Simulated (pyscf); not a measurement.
HC≡N + CH₄ -> H₂C=N–CH₃, an addition across a multiple bond or ene-type step (singlet surface; C–H broken, C–H, C–N formed). Single points on ωB97X-D3(BJ)/def2-SVP structures (PySCF, gas phase). Energies in kJ/mol from the separated reactants.

Small-basis levels: PySCF, no dispersion term, spherical d functions. 

In single points HF/6-31G* puts the saddle at 547.0 kJ/mol and the reaction energy at +21.7 kJ/mol. Should these be trusted to within a few kcal/mol? Compare with ωB97M-D3(BJ)/def2-TZVP.

ωB97M-D3(BJ)/def2-TZVP gives ΔE‡ = 417.8 kJ/mol and ΔE = +6.6 kJ/mol. HF/6-31G* lies 129.2 kJ/mol over it in the barrier and 15.1 kJ/mol over it in the reaction energy, so on this step it does not hold to within 12.6 kJ/mol. ωB97M-D3(BJ)/def2-TZVP has limits of its own. On the product side the descent stops with the methyl group turned away from its best angle, which is no separate conformer, 8.6 kJ/mol over the lowest minimum found and 420.0 kJ/mol under the saddle at ωB97X-D3(BJ)/def2-TZVP. From the product side, H₂C=N• + CH₃• lies, by one bond made or cut, 81.2 kJ/mol under this saddle at ωB97M-D3(BJ)/def2-TZVP. H₂C=N–CH₃ lies 38.0 kJ/mol over its isomer H₃C–CH=NH (electronic energy, ωB97M-D3(BJ)/def2-TZVP). This is the saddle that the search found; another between the same sides may lie lower. One closed-shell reference is unstable to symmetry breaking; treat the single-reference values with care.
